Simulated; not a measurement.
Trial structure: C6H6 (intended: SMILES C12C3C1C4C2C34), flat, the intended ring bonds all 1.50 Å long except C3–C4 (4.11 Å).

```xyz
12

C     -0.7523    -0.7525     0.0000
C     -0.7523     0.7523     0.0000
C     -2.0555    -0.0001     0.0000
C      2.0557    -0.0001     0.0000
C      0.7525    -0.7525     0.0000
C      0.7525     0.7523     0.0000
H     -1.0395    -1.8245     0.0000
H     -1.0400     1.8260     0.0000
H     -3.1673    -0.0001     0.0000
H      3.1655    -0.0001     0.0000
H      1.0403    -1.8265     0.0000
H      1.0402     1.8259     0.0000
```
Charge 0, spin multiplicity 1.

Question: Where does a relaxation with PBE0-D3(BJ)/def2-TZVP, restricted take it?

Answer: After 7 energy evaluations the energy has fallen by 1765.1 kJ/mol and it rearranges, SMILES c1ccccc1. Against the intended bonding: No longer counted as bonds: C1–C2 (1.50 → 2.40 Å), C3–C4 (4.11 → 2.78 Å) (as at the start), C5–C6 (1.50 → 2.40 Å). The end point (D6h): minimum.

Final geometry:
Bond lengths (Å): C1–C3 1.388, C1–C5 1.388, C1–H7 1.084, C2–C3 1.388, C2–C6 1.388, C2–H8 1.084, C3–H9 1.084, C4–C5 1.388, C4–C6 1.388, C4–H10 1.084, C5–H11 1.084, C6–H12 1.084; angles (°): C3–C1–C5 120.0, C3–C1–H7 120.0, C5–C1–H7 120.0, C3–C2–C6 120.0, C3–C2–H8 120.0, C6–C2–H8 120.0, C1–C3–C2 120.0, C1–C3–H9 120.0, C2–C3–H9 120.0, C5–C4–C6 120.0, C5–C4–H10 120.0, C6–C4–H10 120.0, C1–C5–C4 120.0, C1–C5–H11 120.0, C4–C5–H11 120.0, C2–C6–C4 120.0, C2–C6–H12 120.0, C4–C6–H12 120.0.

The intended structure (SMILES C12C3C1C4C2C34) lies 460.3 kJ/mol higher at this level. Bonds are judged by distance (1.2 times the sum of covalent radii, 1.32 for bridging hydrogen, 1.5 where pieces are held stiffly; atoms across a flat four-ring of two O, N, S or halogen bridges, and doubly bridged s-block atoms, are not joined).
